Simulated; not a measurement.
Consider the substitution at a C–C bond: `C#CCNCO` + NH₃ → `NCNCO` + `C#C`.

Calculated with an electronic-structure code (gas phase, PBE0-D4/def2-TZVP geometries, no zero-point term in ΔE). CBS: MP2 limit from def2 TZ/QZ plus the TZ coupled-cluster correction, frozen cores. This one scheme is used for every species. Functionals use def2-TZVPP. B3LYP here is the variant with VWN-RPA as its local correlation; programs differ in this. Each species was taken in one conformer, which may not be the lowest.

| level | ΔE (kJ/mol) | difference from CCSD(T)/CBS |
| --- | --- | --- |
| PBE-D4 | 35.7 | 2.7 |
| r2SCAN-D4 | 35.6 | 2.6 |
| PBE0-D4 | 36.8 | 3.8 |
| B3LYP-D4 | 32.7 | -0.3 |
| ωB97X-V | 30.7 | -2.3 |
| ωB97M-V | 31.1 | -1.9 |
| B2PLYP | 32.9 | -0.1 |
| PBE | 35.6 | 2.6 |
| r2SCAN | 35.3 | 2.3 |
| PBE0 | 36.6 | 3.6 |
| B3LYP | 32.8 | -0.2 |
| HF/def2-TZVPP | 32.2 | -0.8 |
| MP2/def2-TZVPP | 36.6 | 3.6 |
| SCS-MP2/def2-TZVPP | 34.2 | 1.2 |
| CCSD/def2-TZVPP | 31.8 | -1.2 |
| CCSD(T)/def2-TZVPP | 31.8 | -1.2 |
| HF/def2-QZVPP | 32.7 | -0.3 |
| MP2/def2-QZVPP | 37.5 | 4.5 |
| SCS-MP2/def2-QZVPP | 35.1 | 2.1 |
| HF/CBS(def2) | 32.8 | -0.2 |
| MP2/CBS(def2) | 37.8 | 4.8 |
| CCSD/CBS(def2) | 33.1 | 0.1 |
| CCSD(T)/CBS | 33.0 | 0 |

Largest T1 diagnostic among the species: 0.013.

CCSD(T)/CBS has its own doubt, a few kJ/mol and more with outer-core shells, so smaller differences from it don't rank the levels.

Wall times of runs on species here (4 to 13 atoms): B97M-V/def2-TZVPP single point (2 runs), 0.85 to 1.2 s each on 2 threads; CCSD(T)/def2-TZVPP single point (4 runs), 1.1 s to 6.1 min each on 2 to 4 threads. They ran on various AMD EPYC and Arm Neoverse processors (where recorded). Some hosts were shared, and the program was a development build.
